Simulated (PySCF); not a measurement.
A run for PySCF: R-B3LYP/6-31G* on ethylamine (SMILES CCN) with ghost functions, monomers drawn apart or pushed together.

```python
from pyscf import gto, scf, dft, mp
from pyscf.data.elements import chemcore

mol = gto.M(
    atom='''
    C    -0.10145587   -1.26816376    0.12050989
    C     0.51858702    0.11875551    0.17464902
    N    -0.22630885    0.97907183    1.09947903
    H     0.45784903   -1.91651162   -0.55588580
    H    -0.10804700   -1.72614843    1.11011052
    H    -1.13235719   -1.22134083   -0.24107425
    H     0.57579304    0.53190469   -0.84224428
    H     1.54264839    0.04593266    0.54787486
    H     0.16021103    1.91573653    1.11588267
    H    -1.19440730    1.06418942    0.80918744
    ghost-O    0.97846121   -0.53273074    3.20656256
    ghost-C    0.00339938    0.03953434    3.47048549
    ghost-O   -0.96213243    0.58386571    3.81282968
    ''',
    basis='6-31g*',
    cart=True,
    charge=0, spin=0, verbose=3, max_memory=1800)
mf = dft.RKS(mol, xc='b3lyp')
mf.conv_tol = 1e-8
mf.max_cycle = 100
mf.kernel()
if not mf.converged:
    mf = mf.newton().run(mf.mo_coeff, mf.mo_occ)
```

Q: What total energy does the run end on?

A: -135.1717 hartree.
